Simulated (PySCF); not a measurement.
Complexes of ammonia

Gas-phase complexes of ammonia, each in one structure from a short search with a few starts, optimised by PBE0-D3(BJ)/def2-SVPD or PBE0-D3(BJ)/def2-TZVPD; other ways of binding may lie lower. Energies in kcal/mol, wB97M-D3(BJ)/def2-TZVPD, counterpoise-corrected (PySCF): interaction is complex less parts frozen as they stand in it, binding adds what it costs to deform them. Contacts are written partner···ammonia; electrostatic, Pauli and orbital are terms of the uncorrected same energy, whose rest is dispersion or correlation.

2 other partners are left out, for which the search missed the form known or expected to bind best.

Frequency runs check only 4 of the 7 structures; these show no clear imaginary mode.

Question: Order these partners of ammonia by binding energy, strongest first: borane, gallane, beryllium hydride, selenium difluoride, fluorosilane, bromine, fluoroform.

Answer: borane (-31.9), beryllium hydride (-23.9), gallane (-21.9), selenium difluoride (-11.0), fluorosilane (-7.1), bromine (-5.8), fluoroform (-4.2).
```json
{"partner": "borane", "contact": "B···N", "distance (Å)": "1.64", "binding": "-31.9", "interaction": "-45.7", "electrostatic": "-83.9", "Pauli": "116.4", "orbital": "-76.6"}
{"partner": "beryllium hydride", "contact": "Be···N", "distance (Å)": "1.77", "binding": "-23.9", "interaction": "-33.0", "electrostatic": "-59.7", "Pauli": "61.1", "orbital": "-33.1"}
{"partner": "gallane", "contact": "Ga···N", "distance (Å)": "2.15", "binding": "-21.9", "interaction": "-25.4", "electrostatic": "-60.3", "Pauli": "61.8", "orbital": "-25.8"}
{"partner": "selenium difluoride", "contact": "Se···N", "distance (Å)": "2.40", "binding": "-11.0", "interaction": "-12.5", "electrostatic": "-41.7", "Pauli": "54.2", "orbital": "-23.7"}
{"partner": "fluorosilane", "contact": "Si···N", "distance (Å)": "2.40", "binding": "-7.1", "interaction": "-10.4", "electrostatic": "-32.2", "Pauli": "40.6", "orbital": "-17.2"}
{"partner": "bromine", "contact": "Br···N", "distance (Å)": "2.51", "binding": "-5.8", "interaction": "-6.6", "electrostatic": "-26.7", "Pauli": "37.0", "orbital": "-16.3"}
{"partner": "fluoroform", "contact": "H···N", "distance (Å)": "2.23", "binding": "-4.2", "interaction": "-4.2", "electrostatic": "-7.5", "Pauli": "6.2", "orbital": "-2.4"}
```

Cost: 11 timed runs behind this (inputs of 6 to 9 atoms) took 4.8 s to 4.9 min of wall time each (median 27 s), on one thread of various AMD EPYC and Arm Neoverse processors. The hosts were shared, so the times are rough.
